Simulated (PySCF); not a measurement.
**One shape, several levels: HCl (hydrogen chloride)**

Aim: a comparison of 3 runs (B2PLYP/6-31G, B3LYP/6-31G, PBE0/6-31G) of HCl (hydrogen chloride). The job is set up through a Python script.

The calculation is run with PySCF 2.14.0.

12 further runs of the same task are left out: 3 that didn't finish, 9 set aside as unsound or not needed.

**1. The molecule**

HCl has 2 atoms, charge 0, and is taken as a singlet. As SMILES, `Cl`. The Cl1–H2 distance was set to 1.535 Å, away from the relaxed value.

Bond lengths: Cl1–H2 1.535 Å.

**2. The energy at B2PLYP/6-31G (run 1)**

run.py reads:

```python
from pyscf import gto, dft, mp

mol = gto.M(
    atom=[
    ('Cl', (0.764358, -0.249886, 0.393098)),
    ('H', (-0.546000, 0.178500, -0.280800)),
],
    spin=0,
    max_memory=1860,
    basis='6-31g',
    charge=0,
    verbose=3,
)

ks = dft.RKS(mol)
ks.xc = '0.53*HF + 0.47*B88, 0.73*LYP'
ks.conv_tol = 1e-10
ks.grids.level = 5
ks.kernel()
if not ks.converged:
    ks = ks.newton().run(ks.mo_coeff, ks.mo_occ)

pt = mp.MP2(ks, frozen=5).run()
e_tot = ks.e_tot + 0.27 * pt.e_corr
print('PT2 part  %.8f' % (0.27 * pt.e_corr))
print('E = %.10f Eh' % e_tot)
```

Run with:

```console
OMP_NUM_THREADS=1 python run.py
```

What it wrote:

```text
converged SCF energy = -460.543105877564
E(RMP2) = -460.611422961286  E_corr = -0.0683170837216784
E(SCS-RMP2) = -460.614771839665  E_corr = -0.0716659621010657
PT2 part  -0.01844561
E = -460.5615514902 Eh
```

Run time: 1.3 s. Hardware: 1 thread of Arm Neoverse V1, shared host; peak memory 0.16 GiB.

**3. A single-point energy at B3LYP/6-31G (run 2)**

start.xyz reads:

```xyz
2
ClH
Cl     0.764358    -0.249886     0.393098
H     -0.546000     0.178500    -0.280800
```

calc.py reads:

```python
from pyscf import gto, dft

molecule = gto.Mole()
molecule.atom = 'start.xyz'
molecule.verbose = 3
molecule.max_memory = 1860
molecule.charge = 0
molecule.basis = '6-31g'
molecule.build()

mf = dft.RKS(molecule, xc='b3lyp')
mf.grids.level = 5
mf.conv_tol = 1e-10
mf.kernel()
if not mf.converged:
    mf = mf.newton().run(mf.mo_coeff, mf.mo_occ)

e_final = mf.e_tot
print('E = %.10f Eh' % e_final)
```

Run with:

```console
OMP_NUM_THREADS=1 python calc.py
```

What it wrote:

```text
converged SCF energy = -460.760779816311
E = -460.7607798163 Eh
```

Wall time 1.2 s (1 thread of Arm Neoverse V1, shared host); peak memory 0.15 GiB.

**4. The energy at PBE0/6-31G (run 3)**

run.py reads:

```python
from pyscf import gto, dft

mol = gto.Mole()
mol.atom = '''
Cl       0.764358      -0.249886       0.393098
H       -0.546000       0.178500      -0.280800
'''
mol.verbose = 3
mol.basis = '6-31g'
mol.max_memory = 1860
mol.build()

ks = dft.RKS(mol, xc='pbe0')
ks.grids.level = 5
ks.conv_tol = 1e-10
ks.kernel()
if not ks.converged:
    ks = ks.newton().run(ks.mo_coeff, ks.mo_occ)

e_final = ks.e_tot
print('E(%s) = %.9f' % ('PBE0', e_final))
```

Run with:

```console
OMP_NUM_THREADS=1 python run.py
```

What it wrote:

```text
converged SCF energy = -460.588982764174
E(PBE0) = -460.588982764
```

It took 1.2 s on 1 thread of Arm Neoverse V1, shared host; peak memory 0.15 GiB.

**5. Overview of the runs**

```
run         level  frozen core orbitals  energy (Eh)  dipole moment (D)  HOMO energy (eV)  LUMO energy (eV)  wall time
  1  B2PLYP/6-31G                     5  -460.561551               1.86            -10.62             -0.36      1.3 s
  2   B3LYP/6-31G                     –  -460.760780               1.78             -8.97             -2.02      1.2 s
  3    PBE0/6-31G                     –  -460.588983               1.87             -9.29             -1.73      1.2 s
```

**6. Summary of results**

| quantity | value |
| --- | --- |
| run 3: total energy | -460.58898 Eh |
| run 3: dipole moment | 1.87 D |
| run 3: HOMO energy | -9.29 eV |
| run 3: LUMO energy | -1.73 eV |
| run 3: HOMO–LUMO gap | 7.56 eV |

The dipole moment (its size) runs from 1.78 D (B3LYP/6-31G) to 1.87 D (PBE0/6-31G). The HOMO–LUMO gap runs from 6.95 eV (B3LYP/6-31G) to 10.26 eV (B2PLYP/6-31G). A double hybrid's value is that of its SCF part. Totals of different functionals can't be ranked against each other. All runs together took 3.7 s, the longest 1.3 s.
